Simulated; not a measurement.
Geometry (Å), basis def2-TZVPD:
```xyz
4

C     -0.55287     0.11927    -0.19019
O      0.68317    -0.14339     0.12043
H     -1.25806    -0.68733     0.05740
H     -0.89004     1.11883     0.12027
```

Output of a run of the program:

```
WARN dft: RAYON_NUM_THREADS=1 ignored (pool sized by the plan → 1); use --threads N
Functional definition: BLYP
integrals: 0.01 GiB planned
460 factors; their error is unknown
mean field: 0.22 GiB planned
mean field evaluation 1: about -3109.8325 eV, gradient 2.9e1 eV
mean field evaluation 2: about -3106.4679 eV, gradient 3.7e1 eV
mean field evaluation 4: about -3113.5162 eV, gradient 3.5e0 eV
mean field evaluation 8: about -3113.5460 eV, gradient 4.1e-2 eV
mean field evaluation 16: about -3113.5460 eV, gradient 1.7e-5 eV
mean field -3113.54600828 eV, -114.4207053668 hartree, gradient 1.7e-5 eV, S^2 2.004353; 0 other end points of the search recorded, 0 dependent functions left out
the calculation of the forces begins
reference -3113.54629032 eV, -114.4207157317 hartree; 9, 7 occupied and 86, 88 virtual orbitals, 460 factors
Total energy: -3113.54629032 eV, -114.4207157317 hartree
Atom 0 at    -0.552874     0.119273    -0.190185 Å, force     0.245776    -0.040176    -0.284487 eV/Å
Atom 1 at     0.683169    -0.143393     0.120430 Å, force     0.235079    -0.049625     0.049578 eV/Å
Atom 2 at    -1.258062    -0.687326     0.057399 Å, force    -0.285777    -0.177664     0.109707 eV/Å
Atom 3 at    -0.890043     1.118834     0.120271 Å, force    -0.195079     0.267465     0.125202 eV/Å
Dipole moment:    -0.281813     0.053753     0.105382 e Å
```

Write an input that produces this run.

This is not unique; one that fits is 
Input:
```yaml
crystal:
  periodic: [false, false, false]
  atoms:
    - {symbol: C, position_ang: [-0.55287434, 0.11927273, -0.19018522]}
    - {symbol: O, position_ang: [0.68316887, -0.14339306, 0.12043022]}
    - {symbol: H, position_ang: [-1.25806185, -0.68732560, 0.05739851]}
    - {symbol: H, position_ang: [-0.89004310, 1.11883370, 0.12027106]}
basis:
  gaussian:
    orbitals: def2-TZVPD
hamiltonian:
  xc: {name: BLYP}
magnetization: {spin_polarized: true, initial_magnetization: 2}
output: {forces: true}
```
